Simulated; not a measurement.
Two structures of CH$_{2}$ClF$_{2}$, doublet, reached by relaxing down either side of one saddle point (PBE0-D4/def2-TZVP). Energies are electronic, without zero-point energy. Computed with an electronic-structure code (basis: def2-TZVPP and def2-QZVPP); correlated methods freeze the cores; orbitals are unrestricted. Extrapolation: Hartree–Fock as exp(−7.88 √X), correlation as X^−2.97. First:

| atom | x (Å) | y (Å) | z (Å) |
| --- | --- | --- | --- |
| Cl1 | -0.4586 | 0.6076 | -0.2784 |
| C2 | 0.4604 | -0.7759 | 0.3127 |
| F3 | 1.5367 | -0.9625 | -0.4537 |
| F4 | 0.8710 | -0.5439 | 1.5610 |
| H5 | -2.2348 | 3.3370 | -1.4286 |
| H6 | -0.1746 | -1.6621 | 0.2870 |

Second:

```
6
angstrom
Cl -1.2222 2.0296 -0.9109
C 0.8683 -0.7302 0.4462
F -0.0167 -1.0702 -0.4846
F 0.6192 -1.3497 1.5821
H -1.2700 0.7758 -1.1703
H 1.0214 0.3450 0.5374
```

(1) Which bonds change from the first to the second?

(2) Give the saddle point's structure and its height above each. (To be estimated.)

T1 diagnostic: at most 0.017. ⟨S²⟩ of the unrestricted Hartree–Fock references: 0.75 to 0.82 (a pure state has 0.75). The unrestricted reference is spin-contaminated, which hurts MP2 most.

Results:

(1) CHClF₂ ([F][CH]([F])[Cl]) + H → CHF₂ ([F][CH][F]) + HCl; bonds formed: Cl1–H5; bonds broken: Cl1–C2.

(2) By the calculation: 0.453 eV above the first and 1.339 eV above the second (CCSD(T) at an estimated basis limit (MP2 extrapolated from triple and quadruple zeta, plus CCSD(T) − MP2 in triple zeta)).
Cl1  (-0.671, 0.884, -0.407)
C2  (0.344, -0.592, 0.236)
F3  (1.403, -0.746, -0.542)
F4  (0.737, -0.327, 1.472)
H5  (-1.498, 2.240, -0.958)
H6  (-0.316, -1.459, 0.198)
(Å)

Labels in which every atom is bracketed show which atoms are joined, not bond orders.

For scale, one of the runs: CCSD(T)/def2-TZVPP, 163 basis functions, launched by `dft run in.yaml --threads 4 --pin off --events-out ev --progress --plain --max-ram 9574MiB`. The run took 60 s on 4 CPU threads of a Oxide Virtual Turin-like (shared host), with 3.5 GiB of host memory at its peak.
